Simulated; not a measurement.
Start from `FC1(Cl)CO1` and change one atom or group to get `FC1(S)CO1`.

PBE0-D4/def2-TZVP geometries, multiplicity 1. Each molecule was computed in one conformer, which needn't be the lowest.

| property | `FC1(Cl)CO1` |
| --- | --- |
| HOMO–LUMO gap (PBE/def2-TZVPP) / eV | 6.80 |
| LUMO energy (ωB97M-V/def2-TZVPP) / eV | 2.71 |
| HOMO–LUMO gap (B3LYP/def2-TZVPP) / eV | 8.89 |
| LUMO energy (PBE0/def2-TZVPP) / eV | 0.53 |
| HOMO energy (PBE/def2-TZVPP) / eV | -7.41 |
| size of the dipole moment (PBE/def2-TZVPP) / D | 2.09 |

What does the change do to each property? (Estimate.)

The program gave:
| property | `FC1(S)CO1` | shift |
| --- | --- | --- |
| HOMO–LUMO gap (PBE/def2-TZVPP) / eV | 5.48 | -1.32 |
| LUMO energy (ωB97M-V/def2-TZVPP) / eV | 2.12 | -0.59 |
| HOMO–LUMO gap (B3LYP/def2-TZVPP) / eV | 7.28 | -1.61 |
| LUMO energy (PBE0/def2-TZVPP) / eV | 0.15 | -0.38 |
| HOMO energy (PBE/def2-TZVPP) / eV | -6.33 | 1.08 |
| size of the dipole moment (PBE/def2-TZVPP) / D | 1.12 | -0.97 |

With PBE0 the HOMO rises by 1.25 eV and the LUMO falls by 0.38 eV, so the gap narrows by about 1.63 eV. PBE moves the HOMO by 1.08 eV and ωB97M-V by 1.27 eV. The zero-point energy changes by 22.0 kJ/mol with +3 modes. Dipoles are sizes alone; their direction can turn.

B3LYP here is the variant with VWN-RPA as its local correlation; programs differ in this.

Positive LUMOs are unbound, so they and the gaps depend on the basis.

Wall times of runs on species here (7 to 8 atoms): PBE0-D4/def2-TZVPP single point (2 runs), 3.1 to 3.4 s each; B97M-V/def2-TZVPP single point (2 runs), 11 to 13 s each; PBE0-D4/def2-TZVP relaxation (2 runs), 32 to 35 s each; PBE0-D4/def2-TZVP vibrational analysis (2 runs), 2 to 2.3 min each. They ran on 2 threads of Arm Neoverse V1 or Arm Neoverse V2. The hosts were shared, so the times are rough. The program was a development build.
